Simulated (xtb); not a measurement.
**C3H4NS− (SMILES N#CCC[S-]) at GFN1-xTB**

Aim: the vertical singlet–triplet gap of C3H4NS− at GFN1-xTB, from 2 runs. 

The results are computed with xtb 6.7.1.

**1. The molecule**

The species is C3H4NS− (9 atoms), meant as a singlet with charge -1. SMILES: `N#CCC[S-]`. Geometry: relaxed at GFN2-xTB. This is one conformer, not always the lowest.

Bond lengths: N1–C2 1.152 Å, C2–C3 1.426 Å, C3–C4 1.552 Å, C4–S5 1.794 Å, C3–H6 1.094 Å, C3–H7 1.094 Å, C4–H8 1.098 Å, C4–H9 1.098 Å. Some angles: N1–C2–C3 176.4°, C2–C3–C4 111.5°, C3–C4–S5 110.4°, C2–C3–H6 110.0°, C2–C3–H7 110.0°, C4–C3–H6 108.5°, C4–C3–H7 108.4°, C3–C4–H8 109.0°, C3–C4–H9 109.0°, S5–C4–H8 110.1°.

**2. Energy and forces at GFN1-xTB**

Contents of start.xyz:

```xyz
9

N      1.01377    -1.95503    -1.47093
C      0.86215    -0.97254    -0.88947
C      0.59275     0.21541    -0.14784
C     -0.83168     0.19138     0.46702
S     -1.14045     1.70081     1.38609
H      1.31861     0.32344     0.66376
H      0.67362     1.09071    -0.79946
H     -1.56827     0.08445    -0.34000
H     -0.92051    -0.67863     1.13084
```

Launch:

```
$ xtb start.xyz --gfn 1 --chrg -1 --grad --parallel 1 > out.txt 2> xtb.err
```

Log, shortened:

```text
* xtb version 6.7.1
[...]
          :  # basis functions                  34          :
[...]
          :  # electrons                        28          :
[...]
          :  Hamiltonian                  GFN1-xTB          :
[...]
          :  net charge                         -1          :
          :  unpaired electrons                  0          :
[...]
   *** convergence criteria satisfied after 11 iterations ***
[...]
         ::                     SUMMARY                     ::
         :::::::::::::::::::::::::::::::::::::::::::::::::::::
         :: total energy             -15.531970262659 Eh    ::
         :: gradient norm              0.021318121809 Eh/a0 ::
         :: HOMO-LUMO gap              1.517364811876 eV    ::
         ::.................................................::
         :: SCC energy               -15.730473146808 Eh    ::
         :: -> electrostatic           0.161912422280 Eh    ::
         :: repulsion energy           0.201694044581 Eh    ::
         :: dispersion energy         -0.003191160432 Eh    ::
         :: halogen bond corr.         0.000000000000 Eh    ::
         :: add. restraining           0.000000000000 Eh    ::
         :: total charge              -1.000000000000 e     ::
         :::::::::::::::::::::::::::::::::::::::::::::::::::::
[...]
        14        2.0000           -0.1134124              -3.0861 (HOMO)
        15                         -0.0576503              -1.5687 (LUMO)
[...]
     #   Z sym  total        # sym  WBO       # sym  WBO       # sym  WBO
 ---------------------------------------------------------------------------
     1   7 N    2.961 --     2 C    2.764
     2   6 C    3.944 --     1 N    2.764     3 C    1.085
     3   6 C    3.981 --     2 C    1.085     6 H    0.949     7 H    0.949
                             4 C    0.923
     4   6 C    3.968 --     5 S    1.014     8 H    0.988     9 H    0.988
                             3 C    0.923
     5  16 S    1.290 --     4 C    1.014
     6   1 H    1.054 --     3 C    0.949
     7   1 H    1.054 --     3 C    0.949
     8   1 H    1.038 --     4 C    0.988
     9   1 H    1.038 --     4 C    0.988
 ---------------------------------------------------------------------------
[...]
          | TOTAL ENERGY              -15.531970262659 Eh   |
          | GRADIENT NORM               0.021318121809 Eh/α |
          | HOMO-LUMO GAP               1.517364811876 eV   |
           -------------------------------------------------
[...]
```

Standard error:

```text
normal termination of xtb
```

Run time: 0.038 s. Hardware: 1 thread of Intel Xeon Platinum 8259CL at 2.50GHz (Skylake/Cascade Lake), shared host.

**3. The triplet, same level**

Contents of .CHRG:

```
-1
```

Contents of .UHF:

```
2
```

Contents of struc.xyz:

```xyz
9

N      1.01377000    -1.95503000    -1.47093000
C      0.86215000    -0.97254000    -0.88947000
C      0.59275000     0.21541000    -0.14784000
C     -0.83168000     0.19138000     0.46702000
S     -1.14045000     1.70081000     1.38609000
H      1.31861000     0.32344000     0.66376000
H      0.67362000     1.09071000    -0.79946000
H     -1.56827000     0.08445000    -0.34000000
H     -0.92051000    -0.67863000     1.13084000
```

Launch:

```
$ xtb struc.xyz --grad --gfn 1 > xtb.out 2> xtb.err
```

Log, shortened:

```text
* xtb version 6.7.1
[...]
          :  # basis functions                  34          :
[...]
          :  # electrons                        28          :
[...]
          :  Hamiltonian                  GFN1-xTB          :
[...]
          :  net charge                         -1          :
          :  unpaired electrons                  2          :
[...]
   *** convergence criteria satisfied after 17 iterations ***
[...]
         ::                     SUMMARY                     ::
         :::::::::::::::::::::::::::::::::::::::::::::::::::::
         :: total energy             -15.384231638483 Eh    ::
         :: gradient norm              0.168873707305 Eh/a0 ::
         :: HOMO-LUMO gap              0.466359151604 eV    ::
         ::.................................................::
         :: SCC energy               -15.582734522632 Eh    ::
         :: -> electrostatic           0.139528884942 Eh    ::
         :: repulsion energy           0.201694044581 Eh    ::
         :: dispersion energy         -0.003191160432 Eh    ::
         :: halogen bond corr.         0.000000000000 Eh    ::
         :: add. restraining           0.000000000000 Eh    ::
         :: total charge              -1.000000000001 e     ::
         :::::::::::::::::::::::::::::::::::::::::::::::::::::
[...]
        15        0.9999            0.0117317               0.3192 (HOMO)
        16        0.0001            0.0288700               0.7856 (LUMO)
[...]
          | TOTAL ENERGY              -15.384231638483 Eh   |
          | GRADIENT NORM               0.168873707305 Eh/α |
          | HOMO-LUMO GAP               0.466359151604 eV   |
           -------------------------------------------------
[...]
```

Standard error:

```text
normal termination of xtb
```

It took 0.047 s on 1 thread of Intel Xeon Platinum 8259CL at 2.50GHz (Skylake/Cascade Lake), shared host.

**4. Outcome**

Level: GFN1-xTB.

| quantity | value |
| --- | --- |
| singlet: total energy | -15.53197 Eh |
| singlet: HOMO energy | -3.09 eV |
| singlet: LUMO energy | -1.57 eV |
| singlet: HOMO–LUMO gap | 1.52 eV |
| singlet: dispersion energy | -8.38 kJ/mol |
| singlet: largest force on an atom | 0.674 eV/Å |
| triplet: total energy | -15.38423 Eh |
| triplet: HOMO energy (partly filled) | 0.32 eV |
| triplet: LUMO energy | 0.79 eV |
| triplet: dispersion energy | -8.38 kJ/mol |
| triplet: largest force on an atom | 6.418 eV/Å |
| vertical energy of the triplet above the singlet | 4.020 eV |

**Reading.** The method runs without spin polarisation, so open shells lack the exchange term that lowers high spin: such gaps come out too high and can have the wrong sign. The largest force (singlet) is 0.67 eV/Å: the shape isn't a stationary point for this species at this level. At this shape the triplet lies 4.02 eV (93 kcal/mol) above the singlet. For an anion a state so high probably lies above electron detachment. Mulliken charges (singlet) run from -0.70 on S5 to +0.19 on C2. The HOMO (triplet) lies at positive energy, 0.32 eV: the electron is unbound at this level or held by a compact basis; values depend on the basis.
